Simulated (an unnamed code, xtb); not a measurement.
**C2F2O: 3 structures ranked**

3 gas-phase structures of C2F2O, found in a search over its isomers (lower ones may exist). Each was relaxed with GFN2-xTB; where two conformers were screened, the lower at r2SCAN-D4/def2-SVP is listed:

A. `FC1(F)[C]O1`, a singlet
B. `O=C(F)[C]F`, a singlet
C. `O=C=C(F)F`, a singlet

Which do you expect lowest at r2SCAN-D4/def2-SVP, and how would the others follow?

Calculated order at r2SCAN-D4/def2-SVP: C (0.000), B (1.340), A (1.433) eV.

Energies above the lowest of each column, in eV; the last columns are at B3LYP/6-31G* geometries:

| structure | GFN2-xTB | HF/STO-3G | r2SCAN-D4/def2-SVP | B3LYP/6-31G* | CCSD(T)/def2-TZVPP |
| --- | --- | --- | --- | --- | --- |
| C | 0.000 | 0.000 | 0.000 | 0.000 | 0.000 |
| B | 2.072 | 1.476 | 1.340 | 1.139 | 1.044 |
| A | 1.689 | 0.780 | 1.433 | 1.383 | 1.214 |

Every level run on C puts it lowest or level with the lowest. Flexible structures stand in one conformer each, not always the lowest.

Programs: unnamed code, xtb 6.7.1 (Pople sets with spherical d functions).

Wall-clock times with 5 atoms in the input: unnamed code (15 runs), 0.25 s to 1.8 min each. They ran on one thread of Intel Xeon at 2.5 GHz (Skylake/Cascade Lake). Each time covers all that its run computed. The hosts were shared with other jobs. The unnamed code was a development build.
